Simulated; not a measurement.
Results of PBE-D3(BJ) (plane waves, PAW) for SbSI (Pnma, No. 62).

Numerical settings: plane-wave cutoff 500 eV, scalar-relativistic PAW data made under PBE.

Computed at the level's own relaxed cell.

Problem. What does this level give for the volume per atom?

Solution. 
volume per atom: 28.89 Å³/atom

Spin–orbit coupling is not included.

Static lattice: no zero-point or thermal effects.

The program is a first-principles code.
